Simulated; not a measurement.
Name a neutral molecule of C, N, O and H with HOMO energy (PBE0/def2-TZVPP) between -7.35 and -7.05 eV and LUMO energy (B3LYP/def2-TZVPP) between 0.25 and 0.55 eV (PBE0-D4/def2-TZVP geometry).

`CC(N)CO` (-7.27 eV, 0.43 eV); `CC(N)=O` (-7.31 eV, 0.44 eV); `CC(N)O` (-7.21 eV, 0.42 eV); `NC(N)O` (-7.12 eV, 0.41 eV); `C/N=C(\C)O` (-7.30 eV, 0.43 eV); `CN(C)C=O` (-7.13 eV, 0.36 eV). Other molecules can fit too; these were computed, each in one conformer that needn't be the lowest.

B3LYP here is the variant with VWN-RPA as its local correlation; programs differ in this.

Wall times of runs on species here: PBE0-D4/def2-TZVP vibrational analysis (6 runs), 54 s to 3.3 min each. They ran on 2 to 4 threads of various AMD EPYC, Arm Neoverse and Intel Xeon processors. Shared hosts; development build.
